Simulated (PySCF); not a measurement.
Gas-phase reaction: 4 C₄H₆ (cyclic) ⇌ C₄H₈ (trans-2-butene) + 4 C₃H₄ (propyne)

Method: PySCF energies (xtb for GFN2) plus ideal-gas RRHO corrections (1 bar). The comparison is the NASA 1993 polynomial table, which mixes measured and estimated data. † marks an energy on the PBE0/def2-TZVP geometry and frequencies; other levels use their own. All species are closed-shell singlets. The harmonic model lacks anharmonicity and excited electronic states, which grow with temperature; levels with a mode under 35 cm⁻¹ are left out. Internal rotation in C₄H₈ (trans-2-butene) is treated as a harmonic vibration of one conformer, which makes the entropy rough. The table's entry may be an old estimate for C₄H₆ (cyclic), C₄H₈ (trans-2-butene) (not checked at source).

```csv
level,"ΔH°(298 K), kJ",minus table,"ΔG°(800 K), kJ"
table,100.2,-,-105.1
GFN2-xTB,208.3,108.1,-1.4
M06-2X/def2-TZVP†,80.3,-19.9,-117.0
r2SCAN/def2-TZVP†,111.6,11.4,-85.6
LDA/def2-TZVP†,251.5,151.3,54.2
ωB97M-V/def2-TZVP†,113.3,13.1,-84.0
```
